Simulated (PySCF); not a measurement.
Species: oxalyl fluoride, C₂F₂O₂.
Structure used (PBE0-D3(BJ)/def2-SVP), in Å, numbered top down from 1:
```
atom  x, y, z in Å
O1     0.7528    1.2876    0.8935
C2     0.6545    0.3069    0.2486
F3     1.6774   -0.4246   -0.1430
C4    -0.6539   -0.3061   -0.2556
O5    -0.7513   -1.2871   -0.9001
F6    -1.6770    0.4253    0.1354
```

Theory: core-valence-separated Tamm–Dancoff BHandHLYP/aug-pcX-1 in PySCF, non-relativistic, gas phase, PBE0-D3(BJ)/def2-SVP geometry. No empirical shift is added; at this level the pattern usually sits a few eV under experiment.

Give energies, oscillator strengths and core holes at the F K edge.

```
E (eV)       f  core hole on          main final orbital  polarisation
684.29  0.0228         F3/F6    LUMO (2 roots, f summed)  out of plane
687.47  0.0461         F3/F6  spread (2 roots, f summed)      in plane
688.93  0.0429         F3/F6  LUMO+1 (2 roots, f summed)      in plane
689.12  0.0128         F3/F6  LUMO+5 (2 roots, f summed)  out of plane
689.78  0.0054         F3/F6  LUMO+2 (2 roots, f summed)      in plane
```

The first line with a tenth or more of the strongest one's intensity is at 684.29 eV (f = 0.023, sum of 2), with the hole on F3/F6 (acyl fluorine), polarised out of plane. The strongest listed is at 687.47 eV (f = 0.046, sum of 2; F3/F6).

What does the O 1s absorption edge look like?

```tsv
E (eV)	f	core hole on	main final orbital	polarisation
528.57	0.0984	O1/O5	LUMO (2 roots, f summed)	out of plane
535.13	0.0037	O1/O5	LUMO+1 (2 roots, f summed)	in plane
535.85	0.0087	O1/O5	LUMO+5 (2 roots, f summed)	out of plane
536.37	0.0143	O1/O5	LUMO+2 (2 roots, f summed)	in plane
536.63	0.0030	O1/O5	LUMO+3 (2 roots, f summed)	out of plane
```

The first line with a tenth or more of the strongest one's intensity is at 528.57 eV (f = 0.098, sum of 2), with the hole on O1/O5 (carbonyl oxygen), polarised out of plane: a 1s→π* resonance. It is also the strongest listed.

What does the C 1s absorption edge look like?

| E (eV) | f | core hole on | main final orbital | polarisation |
| --- | --- | --- | --- | --- |
| 285.19 | 0.1451 | C2/C4 | LUMO (2 roots, f summed) | out of plane |
| 291.00 | 0.0505 | C2/C4 | LUMO+5 (2 roots, f summed) | out of plane |
| 291.33 | 0.0567 | C2/C4 | LUMO+1 (2 roots, f summed) | in plane |
| 292.33 | 0.0385 | C2/C4 | LUMO+1 (2 roots, f summed) | in plane |
| 293.27 | 0.0695 | C2/C4 | LUMO+4 (2 roots, f summed) | in plane |

The first line with a tenth or more of the strongest one's intensity is at 285.19 eV (f = 0.145, sum of 2), with the hole on C2/C4 (acyl halide carbon), polarised out of plane: a 1s→π* resonance. It is also the strongest listed.

Roots within 0.03 eV whose holes lie on the same, on equivalent or on shared atoms are summed into one line, and the highest roots are left out, as the search may have cut off their partners. Final orbitals are the ground state's empty Kohn–Sham orbitals.

What are the wavelength and the wavenumber of the 687.47 eV line?

λ = 12398.42 eV Å/687.47 eV = 18.035 Å; 5.5448 × 10⁶ cm⁻¹.

Only the lowest roots of each edge were sought.

One conformer stands for the species.

Run time: the PySCF run behind this (6 atoms in its input) took 9.7 s (wall time) on one thread (processor not recorded).
